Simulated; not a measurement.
Input file for the program: R-CCSD(T)/aug-cc-pVDZ on CH4O (SMILES CO) with ghost functions, monomers drawn apart or pushed together.

Input:
```yaml
crystal:
  periodic: [false, false, false]
  atoms:
    - {symbol: C, position_ang: [0.67965386, 0.15442824, -0.06062472]}
    - {symbol: O, position_ang: [-0.51370295, 0.21170296, 0.72398516]}
    - {symbol: H, position_ang: [1.01781459, -0.87471143, -0.20691514]}
    - {symbol: H, position_ang: [1.44326810, 0.69474244, 0.49463225]}
    - {symbol: H, position_ang: [0.53995054, 0.63631019, -1.03192095]}
    - {symbol: H, position_ang: [-1.21288817, -0.27053569, 0.27076375]}
basis:
  gaussian:
    orbitals: aug-cc-pVDZ
    ghost_atoms:
      - {symbol: C, position_ang: [0.65451960, -0.04703555, 5.64271801]}
      - {symbol: O, position_ang: [0.55332479, -1.08296420, 4.68486986]}
      - {symbol: H, position_ang: [1.25309911, 0.79845908, 5.28106049]}
      - {symbol: H, position_ang: [1.14841713, -0.46010558, 6.52266383]}
      - {symbol: H, position_ang: [-0.32745501, 0.33366122, 5.94893577]}
      - {symbol: H, position_ang: [0.12808881, -0.72489356, 3.88910896]}
magnetization: {spin_polarized: false}
correlation: {method: ccsd_t, electrons: outside_noble_gas}
scf: {lower_state_search: off}
```

Output:

```
WARN dft: RAYON_NUM_THREADS=1 ignored (pool sized by the plan → 1); use --threads N
Functional definition: HF
these checks for a lower state are left out or cut short: stability, starts, cluster_reference, orbital_swaps, neighbouring_geometries, increment
integrals: 0.46 GiB planned
1380 factors; integrals over basis functions are off by at most 8.6e-4 eV
mean field: 0.35 GiB planned
mean field evaluation 1: about -3129.0637 eV, gradient 3.0e1 eV
mean field evaluation 2: about -3129.0638 eV, gradient 3.0e1 eV
mean field evaluation 4: about -3130.9587 eV, gradient 2.7e0 eV
mean field evaluation 8: about -3130.9801 eV, gradient 1.0e-4 eV
mean field -3130.98005897 eV, -115.0613949127 hartree, gradient 1.0e-6 eV, S^2 0.000000; 0 other end points of the search recorded, 0 dependent functions left out
2 core orbitals not correlated
reference -3130.98005897 eV, -115.0613949127 hartree; 7, 7 occupied and 155, 155 virtual orbitals, 1380 factors
second order -9.80824569 eV of doubles, -0.00000000 eV of singles
coupled cluster: 1.41 GiB planned
cycle   1  -10.13795700 eV  change   -3.3e-1 eV  update   6.8e-2
cycle   2  -10.38190092 eV  change   -2.4e-1 eV  update   1.9e-2
cycle   3  -10.44387729 eV  change   -6.2e-2 eV  update   9.2e-3
cycle   4  -10.44168695 eV  change    2.2e-3 eV  update   1.9e-3
cycle   5  -10.44160939 eV  change    7.8e-5 eV  update   7.0e-4
cycle   6  -10.44186876 eV  change   -2.6e-4 eV  update   2.3e-4
cycle   7  -10.44180125 eV  change    6.8e-5 eV  update   8.0e-5
cycle   8  -10.44177403 eV  change    2.7e-5 eV  update   2.9e-5
cycle   9  -10.44177660 eV  change   -2.6e-6 eV  update   1.1e-5
perturbative correction -0.28563769 eV, -0.0104969916 hartree
Total energy: -3141.70747327 eV, -115.4556201168 hartree
Checks for a lower state left out: stability, starts, cluster_reference, orbital_swaps, neighbouring_geometries, increment
```

The run converged.

Cost: around 25 core-seconds (rough).
